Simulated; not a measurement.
A run for the program: R-RI-MP2/aug-cc-pV(Q+d)Z on CH2O (SMILES C=O). Files ending in .json are basis or fitting sets from the Basis Set Exchange.

Input:
```yaml
crystal:
  periodic: [false, false, false]
  atoms:
    - {symbol: C, position_ang: [0.17191962, 0.23390376, -0.28015803]}
    - {symbol: O, position_ang: [-0.81601692, -0.03472223, 0.34573301]}
    - {symbol: H, position_ang: [1.15052900, 0.38757413, 0.21128807]}
    - {symbol: H, position_ang: [0.15313179, 0.34125618, -1.38118745]}
basis:
  gaussian:
    orbitals: aug-cc-pV_Q+d_Z.json
    fitting: {mean_field: def2-universal-JKFIT, correlation: aug-cc-pVQZ-RIFIT.json}
magnetization: {spin_polarized: false}
correlation: {method: mp2, electrons: outside_noble_gas}
scf: {lower_state_search: off}
```

Give the final energy of this run.

-114.3483 hartree.
